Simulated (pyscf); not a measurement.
H₂Se + gallane (GaH₃) → H₂Ga–SeH + hydrogen (H₂), a four-centre exchange (singlet surface; H–Se, Ga–H broken, Ga–Se, H–H formed). Structures and frequencies: ωB97X-D3(BJ)/def2-SVP in PySCF. Energies in eV from the separated reactants.

Small-basis levels: PySCF, no dispersion term, spherical d functions. 

**Question.** In single points B3LYP/6-31G*+LANL2DZ puts the saddle at 0.48 eV and the reaction energy at -1.02 eV. Do these agree with ωB97M-D3(BJ)/def2-TZVP to within a few kcal/mol?

**Answer.** ωB97M-D3(BJ)/def2-TZVP gives ΔE‡ = 0.30 eV and ΔE = -0.95 eV. B3LYP/6-31G*+LANL2DZ lies 0.17 eV over it in the barrier and 0.07 eV under it in the reaction energy, so on this step the barrier does not agree with that level to within 0.13 eV, while the reaction energy does. This does not settle the true barrier: ωB97M-D3(BJ) and ωB97X-D3(BJ) in the same basis (0.30 and 0.09 eV) differ by more than B3LYP does from the former. On the reactant side the descent ends in an adduct with a Ga–Se contact, 0.65 eV under the separated species and 0.74 eV under the saddle at ωB97X-D3(BJ)/def2-TZVP. What is counted as formed (Ga–Se) is already present as a longer contact in the reactant adduct; forming that adduct is a step of its own. At ωB97X-D3(BJ)/def2-TZVP the barrier from the zero used here is 0.09 eV. This is the saddle that the search found; another between the same sides may lie lower. In the def2 sets elements up to Kr have no core potential.
